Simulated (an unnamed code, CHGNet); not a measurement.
CdCl2 (R-3m, No. 166): lattice parameter a by level of theory

No measured value is used here.

```json
[
 {"level (code)": "CHGNet 0.3.0 (CHGNet)", "value (Å)": "3.922"},
 {"level (code)": "LDA (unnamed code)", "value (Å)": "3.767"},
 {"level (code)": "PBE (unnamed code)", "value (Å)": "3.907"},
 {"level (code)": "PBE-D4 (unnamed code)", "value (Å)": "…"},
 {"level (code)": "HSE06 (unnamed code)", "value (Å)": "3.883"}
]
```

### Question
Fill in the missing entries.

### Answer

- PBE-D4 (unnamed code), value (Å): 3.859

CHGNet 0.3.0: the cell moved over 20 % in volume from its start. K meshes differ between the levels. The unnamed code's density-functional and Hartree–Fock values are scalar-relativistic unless marked +SOC, with PAW data made under PBE.

Machine-learned potentials (CHGNet 0.3.0) are trained on DFT data, which may include these solids.
